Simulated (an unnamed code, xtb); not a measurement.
PBE against CCSD(T) for [hydrogen peroxide]+, multiplicity 2. Each level is taken at its own relaxed geometries (xtb for GFN1-xTB; the unnamed code for the rest; where no basis is named, def2-TZVP; correlated levels with the program's default frozen cores; DFT functionals carry a dispersion term only where D3 is named).

The structure compared is the lowest at CCSD(T) among those that both levels reach and that pass the checks made (modes over 15 cm⁻¹, clear bonding, no singlet with degenerate open orbitals and, where defined, T1 under 0.022 for singlets or 0.03 for open shells and <S²> within 0.1 of the pure value). Its geometry at CCSD(T):

```xyz
4

O     -0.6165    -0.0071     0.2320
O      0.6164     0.0071    -0.2320
H     -1.1787    -0.0229    -0.5927
H      1.1787     0.0229     0.5927
```
Charge +1, spin multiplicity 2.

```
quantity                               GFN1-xTB  BLYP/6-31G*    PBE  r2SCAN  CCSD(T)  PBE − CCSD(T)
-------------------------------------  --------  -----------  -----  ------  -------  -------------
mean O–H bond (Å)                         1.010        1.015  1.008   0.998    0.998         +0.010
mean O–O bond (Å)                         1.278        1.353  1.327   1.313    1.317         +0.009
highest mode (cm⁻¹)                        3128         3261   3322    3426     3494           -172
harmonic zero-point energy (kcal/mol)     15.63        16.14  16.38   16.95    17.03          -0.65
```

The ab initio and DFT runs are unrestricted. Only some starts were tried; other isomers or loose complexes may lie lower. Modes are matched by rank, not by symmetry. 

CCSD(T) is a level with limits of its own, so these are differences from it and not errors. Differences are taken before rounding.
Like structures have the same bonds, angles within 12° and torsions within 30°; open shells and d-metal species must also agree within 0.045 Å and 12 % in the top mode, and such a diatomic may not be both longer by over 0.015 Å and stiffer by over 3 % at one level, to screen out the grossest mismatches of electronic state.
GFN1-xTB: This xTB method has no spin polarisation; the multiplicity only sets the occupations.
Bonds are judged by distance (1.2 times the sum of covalent radii, 1.32 for bridging hydrogen, 1.5 where pieces are held stiffly; atoms across a flat four-ring of two O, N, S or halogen bridges, and doubly bridged s-block atoms, are not joined).
